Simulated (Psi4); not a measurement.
**C2H6S (SMILES CCS): BHLYP/def2-SVPD**

Aim: the vertical electron affinity of C2H6S at BHLYP/def2-SVPD, from 2 runs. 

The results are computed with Psi4 1.11.

3 further runs of the same task are left out: 3 set aside as unsound or not needed.

## (1) The structure to begin with

C2H6S: 9 atoms, total charge 0, spin state singlet. As SMILES, `CCS`. The shape is that of a PBE0-D4/def2-TZVP optimisation. This is one conformer, not always the lowest.

Bond lengths: C1–C2 1.514 Å, C2–S3 1.813 Å, C1–H4 1.091 Å, C1–H5 1.094 Å, C1–H6 1.093 Å, C2–H7 1.093 Å, C2–H8 1.092 Å, S3–H9 1.343 Å. Some angles: C1–C2–S3 114.1°, C1–C2–H7 110.8°, C1–C2–H8 111.5°, S3–C2–H7 104.0°, S3–C2–H8 109.1°, C2–C1–H4 111.0°, C2–C1–H5 110.6°, C2–C1–H6 111.0°, C2–S3–H9 96.8°, H7–C2–H8 106.9°.

## (2) Energy and forces at BHLYP/def2-SVPD

Input file c2h6s.in:

```
memory 1.6 GB

molecule {
  C
  C 1 1.514004
  S 2 1.812736 1 114.11329
  H 1 1.091279 2 110.95985 3 -56.69024
  H 1 1.094065 4 108.51842 2 121.65591
  H 1 1.092524 4 107.83743 5 116.53919
  H 2 1.092757 1 110.80061 4 60.30991
  H 2 1.091561 7 106.88419 1 -121.64498
  H 3 1.342903 2 96.79823 8 63.31623
  symmetry c1
}

set {
  basis def2-SVPD
  puream true
  e_convergence 1e-09
  d_convergence 1e-08
  scf_type pk
  dft_radial_points 99
  dft_spherical_points 590
}

e_tot, wfn = gradient("bhhlyp", return_wfn=True)
```

Started as:

```
$ psi4 -i c2h6s.in -o c2h6s.out -n 1
```

c2h6s.out:

```text
Psi4 1.11 release

gradient() will perform analytic gradient computation.

   => Loading Basis Set <=

    Name: DEF2-SVPD
    Role: ORBITAL
    Keyword: BASIS

         ---------------------------------------------------------
                                   SCF
                              RKS Reference
                        1 Threads,   1525 MiB Core
         ---------------------------------------------------------

  ==> Geometry <==

    Molecular point group: c1
    Full point group: C1

    Geometry (in Angstrom), charge = 0, multiplicity = 1:

       Center              X                  Y                   Z               Mass
    ------------   -----------------  -----------------  -----------------  -----------------
         C            0.018148963580     0.869492013996    -1.526704594602    12.000000000000
         C            0.018148963580     0.869492013996    -0.012700594602    12.000000000000
         S            0.018148963580    -0.785063625134     0.727878531972    31.972071174400
         H            0.869800281286     0.309853967357    -1.917069994766     1.007825032230
         H            0.069151742336     1.892635772881    -1.910831903499     1.007825032230
         H           -0.892258080508     0.410145044374    -1.918837309572     1.007825032230
         H            0.928340468828     1.333260751346     0.375355900102     1.007825032230
         H           -0.823004072917     1.438880451053     0.387004038419     1.007825032230
         H           -1.159978195821    -1.185334984891     0.222717466321     1.007825032230

  Running in c1 symmetry.

  Rotational constants: A =      0.97355  B =      0.17757  C =      0.16291 [cm^-1]
  Rotational constants: A =  29186.44010  B =   5323.40857  C =   4883.98725 [MHz]
  Nuclear repulsion =  107.631661634844804

  Charge       = 0
  Multiplicity = 1
  Electrons    = 34
  Nalpha       = 17
  Nbeta        = 17

  ==> Algorithm <==

  SCF Algorithm Type is PK.
  DIIS enabled.
  MOM disabled.
  Fractional occupation disabled.
  Guess Type is SAD.
  Energy threshold   = 1.00e-09
  Density threshold  = 1.00e-08
  Integral threshold = 1.00e-12

  ==> Primary Basis <==

  Basis Set: DEF2-SVPD
    Blend: DEF2-SVPD
    Number of shells: 51
    Number of basis functions: 115
    Number of Cartesian functions: 121
    Spherical Harmonics?: true
    Max angular momentum: 2

  ==> DFT Potential <==

   => LibXC <=

    Version 7.1.2

   => Composite Functional: BHANDHLYP <=

    BHandHLYP Hyb-GGA Exchange-Correlation Functional

    Defined through Gaussian implementation.

    Deriv               =              1
    GGA                 =           TRUE
    Meta                =          FALSE

    Exchange Hybrid     =           TRUE
    MP2 Hybrid          =          FALSE

   => Exchange Functionals <=

    0.5000         Becke 88

   => Exact (HF) Exchange <=

    0.5000               HF

   => Correlation Functionals <=

    1.0000   Lee, Yang & Parr

   => LibXC Density Thresholds  <==

    XC_HYB_GGA_XC_BHANDHLYP:  1.00E-15

   => Molecular Quadrature <=

    Radial Scheme          =       TREUTLER
    Pruning Scheme         =           NONE
    Nuclear Scheme         =       TREUTLER

    Blocking Scheme        =         OCTREE
    BS radius alpha        =              1
    Pruning alpha          =              1
    Radial Points          =             99
    Spherical Points       =            590
    Total Points           =         500546
    Total Blocks           =           3558
    Max Points             =            256
    Max Functions          =            114
    Weights Tolerance      =       1.00E-15

  ==> Integral Setup <==

  Using in-core PK algorithm.
   Calculation information:
      Number of atoms:                   9
      Number of AO shells:              51
      Number of primitives:             85
      Number of atomic orbitals:       121
      Number of basis functions:       115

      Integral cutoff                 1.00e-12
      Number of threads:                 1

  Performing in-core PK
  Using 44495570 doubles for integral storage.
  We computed 867429 shell quartets total.
  Whereas there are 879801 unique shell quartets.

  ==> DiskJK: Disk-Based J/K Matrices <==

    J tasked:                  Yes
    K tasked:                  Yes
    wK tasked:                  No
    Memory [MiB]:             1029
    Schwarz Cutoff:          1E-12

  Cached 7.2% of DFT collocation blocks in 0.105 [GiB].

  Minimum eigenvalue in the overlap matrix is 3.2788933589E-04.
  Reciprocal condition number of the overlap matrix is 3.2481474353E-05.
    Using symmetric orthogonalization.

  ==> Pre-Iterations <==

  SCF Guess: Superposition of Atomic Densities via on-the-fly atomic UHF (no occupation information).

   -------------------------
    Irrep   Nso     Nmo
   -------------------------
     A        115     115
   -------------------------
    Total     115     115
   -------------------------

  ==> Iterations <==

                        Total Energy        Delta E     RMS |[F,P]|

   @RKS iter SAD:  -477.38583964415761   -4.77386e+02   0.00000e+00
   @RKS iter   1:  -477.62707761488065   -2.41238e-01   4.58753e-03 ADIIS/DIIS
   @RKS iter   2:  -477.66673417898716   -3.96566e-02   3.99277e-03 ADIIS/DIIS
   @RKS iter   3:  -477.78186629626003   -1.15132e-01   4.00232e-04 ADIIS/DIIS
   @RKS iter   4:  -477.78298599140970   -1.11970e-03   1.43556e-04 ADIIS/DIIS
   @RKS iter   5:  -477.78314160229792   -1.55611e-04   3.04758e-05 DIIS
   @RKS iter   6:  -477.78314836118119   -6.75888e-06   5.70817e-06 DIIS
   @RKS iter   7:  -477.78314864051390   -2.79333e-07   1.54504e-06 DIIS
   @RKS iter   8:  -477.78314866122548   -2.07116e-08   3.18345e-07 DIIS
   @RKS iter   9:  -477.78314866221075   -9.85267e-10   6.33661e-08 DIIS
   @RKS iter  10:  -477.78314866226253   -5.17844e-11   1.42474e-08 DIIS
   @RKS iter  11:  -477.78314866226566   -3.12639e-12   3.39858e-09 DIIS
  Energy and wave function converged.

  ==> Post-Iterations <==

   Electrons on quadrature grid:
      Ntotal   =   33.9999982401 ; deviation = -1.760e-06

    Orbital Energies [Eh]
    ---------------------

    Doubly Occupied:

       1A    -90.030359     2A    -10.627627     3A    -10.594913
       4A     -8.331266     5A     -6.194393     6A     -6.191623
       7A     -6.186841     8A     -0.911736     9A     -0.801676
      10A     -0.693075    11A     -0.544733    12A     -0.505802
      13A     -0.477264    14A     -0.443109    15A     -0.420084
      16A     -0.380486    17A     -0.291370

    Virtual:

      18A      0.031488    19A      0.047747    20A      0.069210
      21A      0.070044    22A      0.078444    23A      0.112833
      24A      0.125260    25A      0.133288    26A      0.138125
      27A      0.151357    28A      0.154583    29A      0.178126
      30A      0.196358    31A      0.202847    32A      0.211859
      33A      0.220268    34A      0.238573    35A      0.265767
      36A      0.279178    37A      0.301787    38A      0.312355
      39A      0.342184    40A      0.345208    41A      0.356953
      42A      0.366113    43A      0.383598    44A      0.384737
      45A      0.394066    46A      0.403528    47A      0.406039
      48A      0.411258    49A      0.416324    50A      0.420518
      51A      0.434151    52A      0.446827    53A      0.457891
      54A      0.470253    55A      0.479306    56A      0.500211
      57A      0.505386    58A      0.522973    59A      0.537733
      60A      0.557246    61A      0.566166    62A      0.569743
      63A      0.584202    64A      0.613061    65A      0.801621
      66A      0.837723    67A      0.856525    68A      0.883844
      69A      0.922615    70A      0.942899    71A      0.976588
      72A      0.999484    73A      1.005783    74A      1.034941
      75A      1.046012    76A      1.079587    77A      1.099211
      78A      1.121298    79A      1.128849    80A      1.148423
      81A      1.181476    82A      1.218282    83A      1.317849
      84A      1.331246    85A      1.386648    86A      1.426271
      87A      1.459538    88A      1.664998    89A      1.674412
      90A      1.703899    91A      1.770283    92A      1.772659
      93A      1.817310    94A      1.879421    95A      1.911506
      96A      1.987516    97A      2.051255    98A      2.075535
      99A      2.086063   100A      2.114963   101A      2.169937
     102A      2.243783   103A      2.310462   104A      2.393888
     105A      2.406403   106A      2.514098   107A      2.586857
     108A      2.640888   109A      2.735923   110A      2.745342
     111A      2.959116   112A      3.109237   113A      3.168151
     114A      3.213479   115A      3.268950

    Final Occupation by Irrep:
              A
    DOCC [    17 ]
    NA   [    17 ]
    NB   [    17 ]

  @RKS Final Energy:  -477.78314866226566

   => Energetics <=

    Nuclear Repulsion Energy =            107.6316616348448036
    One-Electron Energy =                -869.2902858085112712
    Two-Electron Energy =                 303.8299658870518556
    DFT Exchange-Correlation Energy =     -19.9544903756510550
    Empirical Dispersion Energy =           0.0000000000000000
    VV10 Nonlocal Energy =                  0.0000000000000000
    Total Energy =                       -477.7831486622656598

Computation Completed

Properties will be evaluated at   0.000000,   0.000000,   0.000000 [a0]

Properties computed using the SCF density matrix

 Multipole Moments:

 ------------------------------------------------------------------------------------
     Multipole            Electronic (a.u.)      Nuclear  (a.u.)        Total (a.u.)
 ------------------------------------------------------------------------------------

 L = 1.  Multiply by 2.5417464519 to convert [e a0] to [Debye]
 Dipole X            :          0.7054497           -0.9444414           -0.2389917
 Dipole Y            :         -3.4205502            3.9161308            0.4955806
 Dipole Z            :          4.0410514           -4.4447047           -0.4036533
 Magnitude           :                                                    0.6823878

 ------------------------------------------------------------------------------------

	total time  =         18 seconds =       0.30 minutes

         ------------------------------------------------------------
                                   SCF GRAD
         ------------------------------------------------------------

  ==> Geometry <==

    Molecular point group: c1
    Full point group: C1

    Geometry (in Angstrom), charge = 0, multiplicity = 1:

       Center              X                  Y                   Z               Mass
    ------------   -----------------  -----------------  -----------------  -----------------
         C            0.018148963580     0.869492013996    -1.526704594602    12.000000000000
         C            0.018148963580     0.869492013996    -0.012700594602    12.000000000000
         S            0.018148963580    -0.785063625134     0.727878531972    31.972071174400
         H            0.869800281286     0.309853967357    -1.917069994766     1.007825032230
         H            0.069151742336     1.892635772881    -1.910831903499     1.007825032230
         H           -0.892258080508     0.410145044374    -1.918837309572     1.007825032230
         H            0.928340468828     1.333260751346     0.375355900102     1.007825032230
         H           -0.823004072917     1.438880451053     0.387004038419     1.007825032230
         H           -1.159978195821    -1.185334984891     0.222717466321     1.007825032230

  Nuclear repulsion =  107.631661634844804

  ==> Basis Set <==

  Basis Set: DEF2-SVPD
    Blend: DEF2-SVPD
    Number of shells: 51
    Number of basis functions: 115
    Number of Cartesian functions: 121
    Spherical Harmonics?: true
    Max angular momentum: 2

  ==> DirectJKGrad: Integral-Direct SCF Gradients <==

    Gradient:                    1
    J tasked:                  Yes
    K tasked:                  Yes
    wK tasked:                  No
    Integrals threads:           1
    Schwarz Cutoff:          1E-12

  ==> DFT Potential <==

   => LibXC <=

    Version 7.1.2

   => Composite Functional: BHANDHLYP <=

    BHandHLYP Hyb-GGA Exchange-Correlation Functional

    Defined through Gaussian implementation.

    Deriv               =              1
    GGA                 =           TRUE
    Meta                =          FALSE

    Exchange Hybrid     =           TRUE
    MP2 Hybrid          =          FALSE

   => Exchange Functionals <=

    0.5000         Becke 88

   => Exact (HF) Exchange <=

    0.5000               HF

   => Correlation Functionals <=

    1.0000   Lee, Yang & Parr

   => LibXC Density Thresholds  <==

    XC_HYB_GGA_XC_BHANDHLYP:  1.00E-15

   => Molecular Quadrature <=

    Radial Scheme          =       TREUTLER
    Pruning Scheme         =           NONE
    Nuclear Scheme         =       TREUTLER

    Blocking Scheme        =         OCTREE
    BS radius alpha        =              1
    Pruning alpha          =              1
    Radial Points          =             99
    Spherical Points       =            590
    Total Points           =         500546
    Total Blocks           =           3558
    Max Points             =            256
    Max Functions          =            114
    Weights Tolerance      =       1.00E-15

  -Total Gradient:
     Atom            X                  Y                   Z
    ------   -----------------  -----------------  -----------------
       1        0.000094299480    -0.000340499612     0.000977987328
       2       -0.001565148252    -0.003906856808    -0.000184627983
       3        0.002005892376     0.003450448586    -0.000742847295
       4        0.000330350842    -0.000393439867    -0.000104149265
       5        0.000034729580     0.000515084636    -0.000309392828
       6       -0.000347234990    -0.000225168857    -0.000071370839
       7        0.000848886492    -0.000150852151     0.000759145542
       8       -0.000509931561     0.000309143401     0.000567732849
       9       -0.000891197636     0.000740666080    -0.000891623669

	total time  =          5 seconds =       0.08 minutes

    Psi4 run time: 0:00:23.77
```

Wall time 25 s (1 thread of Intel Xeon 6975P-C (Granite Rapids), shared host); peak memory 0.68 GiB.

(Continued in part 2 of 2.)
